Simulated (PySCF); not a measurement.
Donors bound to Ga(CH3)3. All species are isolated molecules in the gas phase. One relaxed conformer stands for each flexible species; it need not be the lowest. Strings in code marks are SMILES.

These are B3LYP-D3(BJ)/def2-TZVP // PBE0-D3(BJ)/def2-SVP (PySCF) values and carry that method's errors. B3LYP has the VWN-RPA correlation part, as in Gaussian. Delta-SCF ions had no search for a lower state. Excitations are Tamm–Dancoff values on a coarser integration grid. The basis has no diffuse functions, so Rydberg states are missing or too high.

```
species              S1–T1 gap (TDA) (eV)  vertical ionisation energy (Delta-SCF) (eV)  T1 excitation (TDA) (eV)
-------------------  --------------------  -------------------------------------------  ------------------------
free base NH3 (`N`)                     –                                        11.02                         –
free base pyridine                   0.70                                         9.50                       ___
adduct with CH3CN                       –                                         8.34                         –
free base H2S (`S`)                     –                                        10.40                         –
```

Question: What belongs in the gaps?

Answer: 
- free base pyridine, T1 excitation (TDA) (eV): 4.13
